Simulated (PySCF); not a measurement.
Species: nitrosyl chloride, ClNO.
Bonds: O1–N2 (double), N2–Cl3.

Computed by this run: PBE0-D3(BJ)/def2-SVP geometry optimisation, gas phase in PySCF; density fitting, grid level 1; the optimiser is geomeTRIC in internal coordinates, started from a GFN2-xTB structure with every atom displaced at random (about 0.01 Å).

Step 0: E = -16042.3404 eV
```
atom  x, y, z in Å  |  force x, y, z in eV/Å
O1     -1.1025   -0.3259    0.0009    0.506   0.716  -0.017
N2     -0.2697    0.4795   -0.0143   -2.142  -0.170   0.009
Cl3     1.3782   -0.1885   -0.0058    1.636  -0.546   0.007
```

Step 1: E = -16042.4300 eV
```
atom  x, y, z in Å  |  force x, y, z in eV/Å
O1     -1.1287   -0.3174    0.0008    0.895   0.619  -0.015
N2     -0.2915    0.4734   -0.0141   -1.721  -0.192   0.009
Cl3     1.4262   -0.1908   -0.0058    0.825  -0.427   0.007
```

**Question.** Estimate the geometry and energy of step 2. (The exact step hangs on the optimiser's Hessian estimate; all steps are aligned on step 1, rigid shifts and turns removed.)

**Answer.** E = -16042.4940 eV, largest force 0.208 eV/Å
```
atom  x, y, z in Å  |  force x, y, z in eV/Å
O1     -1.1283   -0.3176    0.0008   -0.208   0.000  -0.002
N2     -0.3389    0.4920   -0.0144    0.022  -0.019   0.002
Cl3     1.4732   -0.2093   -0.0056    0.185   0.019   0.000
```

The energy changes by -0.0640 eV. The first-order estimate −F·Δx gives -0.1251 eV and the mean of the old and new forces, exact on a quadratic surface, -0.0660 eV. The step makes an angle of 39° with the force vector and moves no atom by more than 0.051 Å.

The cost below is that of the whole optimisation. Time: 4.6 s wall, 4.0 s CPU; peak memory 0.26 GiB. Hardware: one thread, Intel Xeon Platinum 8488C (x86_64), shared host.
